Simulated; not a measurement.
The cluster C5, relaxed as a singlet with RKS PBE-D4/def2-SVP, starting from the GFN1-xTB geometry. Force threshold 0.02 eV/Å.

The structure comes from a short search, and lower isomers may exist.

Start:

Cartesian coordinates in Å:
```
C 0.001 0.001 -0.001
C 1.518 -2.035 -0.312
C -1.521 2.033 0.312
C -0.765 1.027 0.159
C 0.766 -1.026 -0.159
```

Question: Estimate the energy that the relaxation releases and the steps that it takes.

Answer: 0.11 eV, in 3 steps; 1.3 s on 4 threads of Arm Neoverse V2 on a shared host. No frequencies were taken in this run, so the end may be a saddle point.

Question: Does the start keep its bonding and symmetry?

Answer: By distances, no bond broke or formed. The bond that changes most is C2–C5, from 1.27 to 1.31 Å (atoms count from 1). Point group D∞h at the start, D∞h at the end, both within 0.05 Å.

Question: Predict the relaxed structure.

Answer: 
```xyz
5

C     0.001    0.000   -0.001
C     1.546   -2.072   -0.318
C    -1.548    2.071    0.318
C    -0.770    1.033    0.160
C     0.771   -1.032   -0.159
```
Bond lengths: 4 × C–C 1.30 to 1.31 Å.
